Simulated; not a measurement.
Isomers of C3H5NS, relaxed with PBE0-D4/def2-TZVP; electronic energies, one conformer each and not always the lowest. Functionals use def2-TZVPP; CBS adds triple-zeta CCSD(T) − MP2 to the MP2 limit of def2-TZVPP and def2-QZVPP.

(1) Order them by energy at frozen-core CCSD(T)/CBS, lowest first. (An estimate is asked.)
A. `CC1=NCS1`
B. `C1=NCCS1`
C. `CC1N=C1S`
D. `NC1=CSC1`
E. `C=NC(C)=S`
F. `CC1(S)C=N1`
G. `CC1=C(N)S1`

(2) How do r2SCAN-D4, PBE0-D4, ωB97M-V, B3LYP place them (kJ/mol, against `C1=NCCS1`)? (Estimate.)

## Answers

(1) B (0.0 kJ/mol), A (55.7 kJ/mol), E (66.8 kJ/mol), D (84.4 kJ/mol), C (146.2 kJ/mol), F (169.1 kJ/mol), G (180.4 kJ/mol).

(2) The calculation gave: 
```
      isomer  r2SCAN-D4  PBE0-D4  ωB97M-V  B3LYP
  `NC1=CSC1`       87.8     79.9     81.0   82.3
`CC1=C(N)S1`      176.5    173.6    175.3  165.7
 `C=NC(C)=S`       64.2     74.9     65.7   47.3
  `CC1N=C1S`      140.1    143.9    140.6  134.2
`CC1(S)C=N1`      174.4    176.3    166.4  169.8
  `CC1=NCS1`       56.5     55.2     53.5   53.1
```

B3LYP here is the variant with VWN-RPA as its local correlation; programs differ in this.

Wall times of runs on species here (10 atoms): PBE0-D4/def2-TZVPP single point (7 runs), 0.95 to 3.6 s each; PBE0-D4/def2-TZVP vibrational analysis (2 runs), 2.3 to 3.2 min each. They ran on 4 threads of various AMD EPYC and Arm Neoverse processors (where recorded). Some hosts were shared with other jobs. The program was a development build.
